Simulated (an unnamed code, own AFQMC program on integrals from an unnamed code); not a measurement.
# BN+ (quartet): AFQMC on the coupled-cluster ladder, cc-pVDZ, part 2 of 2

unnamed code, Gaussian basis, and an in-house AFQMC program on its integrals; all values are calculated; cc-pVDZ, frozen cores. The steps go on from the part before.

### 15 Phaseless AFQMC, CISD trial on UHF

It reads the integrals that the CCSD(T) run on this determinant wrote.

On the command line:

```bash
afqmc ham --method phaseless --trial cisd --walkers 80 --populations 1 --least-time 40 --time-step 0.005 --steps-per-block 50 --equilibration-blocks 28 --max-blocks 300 --target-error 0.00032 --factor-cut 1e-05 --start spin_pure --seed 2718 --release-times 0.24,0.51,0.99,1.62,2.4 --release-step 0.03 --release-every 4 --taylor-order 6
```

Standard output:

```text
orbitals 26  electrons 5 2  factors 184 of 269
reference energy -78.65130959 Eh
CCSD correlation -0.14951098 Eh in 12 cycles, weight of the determinant in the CISD state 0.9129
energy of the start -78.800704 Eh
 block  time / (1/Eh)  mean weight  energy / Eh
     1     0.250  0.9985  -78.800802
     2     0.500  1.0006  -78.801644
     3     0.750  1.0005  -78.802412
     4     1.000  0.9984  -78.802887
     5     1.250  1.0001  -78.803586
     6     1.500  1.0001  -78.804787
     7     1.750  0.9996  -78.805643
     8     2.000  1.0000  -78.806228
     9     2.250  0.9999  -78.805572
    10     2.500  0.9997  -78.806228
    13     3.250  1.0000  -78.804570
    17     4.250  1.0005  -78.806454
    21     5.250  0.9992  -78.806842
    25     6.250  1.0014  -78.806362
    29     7.250  1.0000  -78.810464
    33     8.250  0.9996  -78.807353
    37     9.250  1.0001  -78.804209
    41    10.250  0.9986  -78.802900
    45    11.250  0.9990  -78.805265
    49    12.250  1.0014  -78.807105
    53    13.250  1.0009  -78.806044
    57    14.250  1.0010  -78.807070
    61    15.250  0.9994  -78.807279
    65    16.250  1.0008  -78.809027
    69    17.250  1.0001  -78.808854
    73    18.250  0.9989  -78.805366
    77    19.250  0.9991  -78.806923
    81    20.250  0.9998  -78.813231
    85    21.250  1.0008  -78.805069
    89    22.250  1.0016  -78.802307
    93    23.250  0.9997  -78.803732
    97    24.250  1.0012  -78.803018
   101    25.250  1.0004  -78.805970
   105    26.250  1.0008  -78.811501
   109    27.250  1.0006  -78.806801
   113    28.250  1.0018  -78.804348
   117    29.250  0.9989  -78.806327
   121    30.250  1.0001  -78.807855
   125    31.250  1.0013  -78.803664
   129    32.250  1.0010  -78.804846
   133    33.250  1.0009  -78.807497
   137    34.250  1.0000  -78.804688
   141    35.250  1.0004  -78.805345
   145    36.250  1.0016  -78.802866
   149    37.250  1.0013  -78.804686
   153    38.250  1.0002  -78.803642
   157    39.250  1.0021  -78.805247
   161    40.250  1.0002  -78.806707
   165    41.250  0.9986  -78.808156
   169    42.250  0.9996  -78.808371
   173    43.250  1.0003  -78.808576
   177    44.250  0.9998  -78.808279
   181    45.250  1.0013  -78.806461
   185    46.250  0.9992  -78.805889
blocks merged  error / Eh  count
     1  0.000208  160
     2  0.000245  80
     4  0.000277  40
     8  0.000272  20
    16  0.000170  10
released: time / (1/Eh)  energy / Eh  error  mean overlap
  0.24  -78.806987  0.000374  0.9848
  0.51  -78.807202  0.000370  0.9891
  0.99  -78.807232  0.000427  1.0046
  1.62  -78.807864  0.000498  1.0143
  2.40  -78.807973  0.000581  0.9982
energy -78.806465 +/- 0.000277 Eh
```

Energy -2144.4332 ± 0.0075 eV. Caveats: constraint bias not in the error.

### 16 Phaseless AFQMC, single-determinant trial on UHF

It reads the integrals that the CCSD(T) run on this determinant wrote.

On the command line:

```bash
afqmc ham --method phaseless --trial hf --walkers 160 --populations 1 --least-time 40 --time-step 0.005 --steps-per-block 20 --equilibration-blocks 112 --max-blocks 600 --target-error 0.0009600000000000001 --factor-cut 1e-05 --start spin_pure --seed 8165 --taylor-order 6
```

Standard output:

```text
orbitals 26  electrons 5 2  factors 184 of 269
reference energy -78.65130959 Eh
CCSD correlation -0.14951098 Eh in 12 cycles, weight of the determinant in the CISD state 0.9129
energy of the start -78.651540 Eh
 block  time / (1/Eh)  mean weight  energy / Eh
     1     0.100  1.0015  -78.687390
     2     0.200  1.0003  -78.710174
     3     0.300  1.0018  -78.733331
     4     0.400  0.9999  -78.745691
     5     0.500  1.0004  -78.761552
     6     0.600  0.9993  -78.771684
     7     0.700  1.0017  -78.801387
     8     0.800  1.0005  -78.798849
     9     0.900  1.0000  -78.806818
    10     1.000  0.9993  -78.798163
    18     1.800  1.0007  -78.807646
    35     3.500  1.0001  -78.798124
    52     5.200  0.9996  -78.817121
    69     6.900  0.9997  -78.796532
    86     8.600  0.9984  -78.795124
   103    10.300  1.0004  -78.793284
   120    12.000  0.9995  -78.826305
   137    13.700  1.0014  -78.829347
   154    15.400  1.0004  -78.811634
   171    17.100  0.9999  -78.789938
   188    18.800  1.0005  -78.811452
   205    20.500  1.0021  -78.813460
   222    22.200  0.9998  -78.845466
   239    23.900  1.0006  -78.799524
   256    25.600  0.9995  -78.792783
   273    27.300  0.9982  -78.808304
   290    29.000  0.9996  -78.807041
   307    30.700  0.9987  -78.804727
   324    32.400  0.9997  -78.805909
   341    34.100  1.0009  -78.797780
   358    35.800  0.9997  -78.794868
   375    37.500  0.9993  -78.808360
   392    39.200  1.0011  -78.808497
   409    40.900  1.0010  -78.801439
   426    42.600  0.9995  -78.788751
   443    44.300  0.9992  -78.787410
   460    46.000  0.9994  -78.833327
   477    47.700  1.0000  -78.792738
   494    49.400  1.0010  -78.794081
   511    51.100  0.9998  -78.802024
   528    52.800  1.0022  -78.824345
   545    54.500  1.0011  -78.814681
   562    56.200  1.0008  -78.809198
   579    57.900  0.9991  -78.810732
   596    59.600  0.9982  -78.829020
   613    61.300  1.0012  -78.799117
   630    63.000  1.0011  -78.823068
   647    64.700  1.0002  -78.800455
   664    66.400  0.9989  -78.794939
   681    68.100  1.0010  -78.808702
   698    69.800  1.0015  -78.787739
blocks merged  error / Eh  count
     1  0.000622  600
     2  0.000824  300
     4  0.001074  150
     8  0.001340  75
    16  0.001620  37
    32  0.001856  18
    64  0.002278  9
energy -78.808858 +/- 0.001856 Eh
```

Energy -2144.4983 ± 0.0505 eV. Caveats: constraint bias not in the error; error above the target. The error still grows with block length (0.0441 to 0.0620 eV), so the bar may be too small.

### 17 Free-projection AFQMC, CISD trial on UHF

It reads the integrals that the CCSD(T) run on this determinant wrote.

On the command line:

```bash
afqmc ham --method free --trial cisd --walkers 80 --time-step 0.03 --max-blocks 80 --target-error 0.00032 --factor-cut 1e-05 --seed 4799 --times 0,0.3,0.6,1.2,1.8,2.4,3.6,4.8,6 --taylor-order 8
```

Standard output:

```text
orbitals 26  electrons 5 2  factors 184 of 269
reference energy -78.65130959 Eh
CCSD correlation -0.14951098 Eh in 12 cycles, weight of the determinant in the CISD state 0.9129
repeat  energy at the last time / Eh  error
    10  -78.807300  0.001099
    20  -78.808147  0.001023
    30  -78.807215  0.000889
    40  -78.807445  0.000878
    50  -78.806987  0.000785
    60  -78.807482  0.000741
    70  -78.807610  0.000688
    80  -78.807446  0.000616
time / (1/Eh)  energy / Eh  error  mean overlap
  0.00  -78.800815  0.000071  1.0953
  0.30  -78.804500  0.000114  1.0976
  0.60  -78.805742  0.000127  1.1055
  1.20  -78.806700  0.000161  1.1042
  1.80  -78.807139  0.000191  1.1004
  2.40  -78.807249  0.000226  1.1085
  3.60  -78.807071  0.000284  1.1153
  4.80  -78.807663  0.000374  1.1227
  6.00  -78.807446  0.000616  1.1159
energy -78.807446 +/- 0.000616 Eh
```

Energy -2144.4599 ± 0.0168 eV. Caveats: remainder of the start not in the error; error above the target.

### 18 Free-projection AFQMC, CISD trial on UHF (settings varied)

It reads the integrals that the CCSD(T) run on this determinant wrote.

On the command line:

```bash
afqmc ham --method free --trial cisd --walkers 20 --time-step 0.01 --max-blocks 60 --target-error 0.00064 --factor-cut 1e-05 --seed 6129 --times 0.0,0.4,0.8,1.6,2.4 --taylor-order 8
```

Standard output:

```text
orbitals 26  electrons 5 2  factors 184 of 269
reference energy -78.65130959 Eh
CCSD correlation -0.14951098 Eh in 12 cycles, weight of the determinant in the CISD state 0.9129
repeat  energy at the last time / Eh  error
    10  -78.807177  0.001545
    20  -78.806841  0.000835
    30  -78.806932  0.000664
    40  -78.806835  0.000602
time / (1/Eh)  energy / Eh  error  mean overlap
  0.00  -78.800980  0.000180  1.0973
  0.40  -78.804860  0.000403  1.0997
  0.80  -78.805742  0.000405  1.0995
  1.60  -78.806019  0.000415  1.1622
  2.40  -78.806994  0.000611  1.1523
energy -78.806994 +/- 0.000611 Eh
```

Energy -2144.4476 ± 0.0166 eV. Caveats: remainder of the start not in the error.

### 19 All levels side by side

The full CI on restricted orbitals is not used as the yardstick for these unrestricted rows.

On the UHF determinant, counted from CCSDT(Q) (a yardstick, not exact):

```
                                                             level  energy (eV)  from CCSDT(Q) (kJ/mol)  statistical error (kJ/mol)
                                                                HF   -2140.2112                  +410.8                                     
                                                               MP2   -2143.5610                   +87.6                                     
                                                              CCSD   -2144.2796                   +18.2                                     
                                                           CCSD(T)   -2144.4203                    +4.7                                     
                                                          CCSDT(Q)   -2144.4685                     0.0                                     
               Phaseless AFQMC, CISD trial, step 0.005, 80 walkers   -2144.4332                    +3.4                         0.7
Phaseless AFQMC, single-determinant trial, step 0.005, 160 walkers   -2144.4983                    -2.9                         4.9
          Free-projection AFQMC, CISD trial, step 0.03, 80 walkers   -2144.4599                    +0.8                         1.6
          Free-projection AFQMC, CISD trial, step 0.01, 20 walkers   -2144.4476                    +2.0                         1.6
```

The functionals' totals stand on their own zeros and serve differences with other points: PBE -2146.946 eV; r2SCAN -2148.711 eV; PBE0 -2147.201 eV; B3LYP -2149.887 eV; wB97M-V -2149.318 eV; B2PLYP -2147.889 eV.

### 20 What came out

What follows sums up all 2 parts.

| quantity | value |
| --- | --- |
| CCSD(T) on UHF from CCSDT(Q) | +4.7 kJ/mol |
| Phaseless AFQMC, CISD trial on UHF from CCSDT(Q) | +3.4 ± 0.7 kJ/mol |
| Phaseless AFQMC, single-determinant trial on UHF from CCSDT(Q) | -2.9 ± 4.9 kJ/mol |
| Free-projection AFQMC, CISD trial on UHF from CCSDT(Q) | +0.8 ± 1.6 kJ/mol |

On UHF the phaseless walk with the CISD trial lies +3.4 kJ/mol from CCSDT(Q), 5 times its error bar. Free projection has no constraint; at the last time it gives +0.8 ± 1.6 kJ/mol, and from a start that isn't spin pure other spins can mix in. Error bars are statistical and leave out the constraint, the time step and what remains of the start.
